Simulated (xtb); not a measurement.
C3H6Cl, charge -1, singlet, geometry from GFN2-xTB of the parent state (a state made from the parent by changing its charge); GFN2-xTB run with xtb.

Here is a job for xtb.
```
$ xtb mol.xyz --gfn 2 --chrg -1 --uhf 0 --json

# file mol.xyz
10

C      0.88196835    -0.69035601    -0.06520633
C      2.33446101    -0.22289527    -0.00871853
C     -0.04521944     0.45133341    -0.21727741
H      0.63004599    -1.24911322     0.84093252
H      0.77187846    -1.39427599    -0.90612752
H      3.00027462    -1.07594315     0.09232763
Cl    -1.68930543     0.26027060     0.15334852
H      2.59685791     0.31448981    -0.91653331
H      2.48724108     0.43935498     0.83925443
H      0.20463477     1.31239464    -0.80956506
```

The log (banner, timings and long lists left out):

```
   ID    Z sym.   atoms
    1    6 C      1-3
    2    1 H      4-6, 8-10
    3   17 Cl     7

           -------------------------------------------------
          |                Calculation Setup                |
           -------------------------------------------------

           -------------------------------------------------
          |                 G F N 2 - x T B                 |
           -------------------------------------------------

          ...................................................
          :                      SETUP                      :
          :.................................................:
          :  # basis functions                  28          :
          :  # atomic orbitals                  27          :
          :  # shells                           15          :
          :  # electrons                        26          :
          :  max. iterations                   250          :
          :  Hamiltonian                  GFN2-xTB          :
          :  restarted?                      false          :
          :  GBSA solvation                  false          :
          :  PC potential                    false          :
          :  electronic temp.          300.0000000     K    :
          :  accuracy                    1.0000000          :
          :  -> integral cutoff          0.2500000E+02      :
          :  -> integral neglect         0.1000000E-07      :
          :  -> SCF convergence          0.1000000E-05 Eh   :
          :  -> wf. convergence          0.1000000E-03 e    :
          :  Broyden damping             0.4000000          :
          :  net charge                         -1          :
          :  unpaired electrons                  0          :
          ...................................................

 iter      E             dE          RMSdq      gap      omega  full diag
   1    -14.1841579 -0.141842E+02  0.466E+00    3.81       0.0  T
   2    -14.2649267 -0.807688E-01  0.246E+00    3.92       1.0  T
   3    -14.2660905 -0.116385E-02  0.132E+00    4.01       1.0  T
   4    -14.2669526 -0.862030E-03  0.378E-01    3.98       1.0  T
   5    -14.2671897 -0.237169E-03  0.306E-01    3.96       1.0  T
   6    -14.2675952 -0.405497E-03  0.134E-01    3.89       1.0  T
   7    -14.2676730 -0.777188E-04  0.670E-02    3.86       1.0  T
   8    -14.2676857 -0.127045E-04  0.634E-03    3.85       5.0  T
   9    -14.2676857 -0.377513E-07  0.214E-03    3.85      14.8  T
  10    -14.2676857 -0.519357E-08  0.125E-03    3.85      25.4  T
  11    -14.2676857 -0.450617E-08  0.517E-04    3.85      61.2  T
  12    -14.2676857 -0.664043E-09  0.116E-04    3.85     272.9  T

   *** convergence criteria satisfied after 12 iterations ***

         :::::::::::::::::::::::::::::::::::::::::::::::::::::
         ::                     SUMMARY                     ::
         :::::::::::::::::::::::::::::::::::::::::::::::::::::
         :: total energy             -14.125352115396 Eh    ::
         :: gradient norm              0.073888965356 Eh/a0 ::
         :: HOMO-LUMO gap              3.847078024530 eV    ::
         ::.................................................::
         :: SCC energy               -14.267684352540 Eh    ::
         :: -> isotropic ES            0.134309370274 Eh    ::
         :: -> anisotropic ES          0.000969005165 Eh    ::
         :: -> anisotropic XC         -0.003701577559 Eh    ::
         :: -> dispersion             -0.006135036240 Eh    ::
         :: repulsion energy           0.142332237145 Eh    ::
         :: add. restraining           0.000000000000 Eh    ::
         :: total charge              -1.000000000000 e     ::
         :::::::::::::::::::::::::::::::::::::::::::::::::::::

           -------------------------------------------------
          |                Property Printout                |
           -------------------------------------------------

    * Orbital Energies and Occupations

[...]
        11        2.0000           -0.2073276              -5.6417
        12        2.0000           -0.1840589              -5.0085
        13        2.0000           -0.0185855              -0.5057 (HOMO)
        14                          0.1227921               3.3413 (LUMO)
        15                          0.2610005               7.1022
        16                          0.2636698               7.1748
        17                          0.2638538               7.1798
        18                          0.2778203               7.5599
        19                          0.3079071               8.3786
        20                          0.3259001               8.8682
        21                          0.3264092               8.8820
        22                          0.3423600               9.3161
        23                          0.3710066              10.0956
        24                          0.4399041              11.9704
       ...                                ...                  ...
        27                          0.5800699              15.7845
      -------------------------------------------------------------
                  HL-Gap            0.1413775 Eh            3.8471 eV
             Fermi-level            0.0521033 Eh            1.4178 eV

     #   Z          covCN         q      C6AA      α(0)
     1   6 C        3.822    -0.006    20.667     6.469
     2   6 C        3.755    -0.077    22.033     6.693
     3   6 C        2.801    -0.221    33.883     9.536
     4   1 H        0.924    -0.036     3.767     3.035
     5   1 H        0.923    -0.074     4.722     3.398
     6   1 H        0.925    -0.019     3.415     2.890
     7  17 Cl       0.914    -0.446   113.814    16.321
     8   1 H        0.925    -0.001     3.077     2.743
     9   1 H        0.925     0.005     2.966     2.693
    10   1 H        0.926    -0.125     6.513     3.991

 Mol. C6AA /au·bohr⁶  :       1419.739604
 Mol. C8AA /au·bohr⁸  :      36634.502538
 Mol. α(0) /au        :         57.770310

Wiberg/Mayer (AO) data.
largest (>0.10) Wiberg bond orders for each atom

 ---------------------------------------------------------------------------
     #   Z sym  total        # sym  WBO       # sym  WBO       # sym  WBO
 ---------------------------------------------------------------------------
     1   6 C    3.965 --     3 C    1.026     2 C    1.003     4 H    0.974
                             5 H    0.949
     2   6 C    3.992 --     1 C    1.003     9 H    0.990     8 H    0.990
                             6 H    0.988
     3   6 C    2.933 --     1 C    1.026    10 H    0.965     7 Cl   0.881
     4   1 H    0.999 --     1 C    0.974
     5   1 H    0.995 --     1 C    0.949
     6   1 H    1.000 --     2 C    0.988
     7  17 Cl   0.916 --     3 C    0.881
     8   1 H    1.000 --     2 C    0.990
     9   1 H    1.000 --     2 C    0.990
    10   1 H    0.984 --     3 C    0.965
 ---------------------------------------------------------------------------

Topologies differ in total number of bonds
Writing topology from bond orders to xtbtopo.mol

molecular dipole:
                 x           y           z       tot (Debye)
 q only:        0.806      -0.355       0.230
   full:        1.439      -0.463      -0.064       3.846
molecular quadrupole (traceless):
                xx          xy          yy          xz          yz          zz
 q only:       -5.569       2.067       1.896       0.948       0.455       3.673
  q+dip:       -9.556       1.658       3.945       1.740      -0.278       5.611
   full:       -8.430       1.713       3.675       1.391      -0.505       4.756

           -------------------------------------------------
          | TOTAL ENERGY              -14.125352115396 Eh   |
          | GRADIENT NORM               0.073888965356 Eh/α |
          | HOMO-LUMO GAP               3.847078024530 eV   |
           -------------------------------------------------

normal termination of xtb
```
